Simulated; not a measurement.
## Smallest direct gap on the k points sampled of Sb₂S₃ (Pnma, No. 62) at several levels of theory

No measured value is used here.

```
level (code)                              value (eV)  cell (Å³/atom)
----------------------------------------  ----------  --------------
LDA                                     [?]           22.71
BLYP                                   1.45           24.25
PBE                                     [?]           26.54
PBEsol                                  [?]           23.62
RPBE                                   1.45           24.25
B3LYP (VWN-RPA form)                   2.35           24.25
dielectric-dependent PBE hybrid        1.73           24.25
HSE06                                  2.08           26.33
PBE0                                   2.49           24.25
Hartree–Fock                           6.72           24.25
```

Some entries are withheld; supply them.


- LDA, value (eV): 1.09
- PBE, value (eV): 1.37
- PBEsol, value (eV): 1.21

At these levels the smallest gap is indirect and lower: BLYP 1.37, RPBE 1.35, B3LYP (VWN-RPA form) 2.28, dielectric-dependent PBE hybrid 1.64, HSE06 1.95, PBE0 2.42 eV. Computed values are for a static lattice. Spin–orbit coupling is included only where a level's name says +SOC; with heavier elements it mostly lowers gaps and can invert bands.  The dielectric-dependent PBE hybrid took an exact-exchange fraction of 0.079 (1/ε∞ as computed). LDA, PBE, PBEsol, HSE06: the relaxation could not lower the start's symmetry, so the cell can be a saddle point above a distorted one. Values are at a fixed cell, not relaxed at this level and not confirmed as the measured one; LDA at the level's own relaxed cell; PBE at the level's own equilibrium cell; PBEsol at the level's own equilibrium cell; HSE06 at the level's own relaxed cell. Cutoffs and k meshes differ between the levels. The program's density-functional and Hartree–Fock values are scalar-relativistic unless marked +SOC, with PAW data made under PBE.
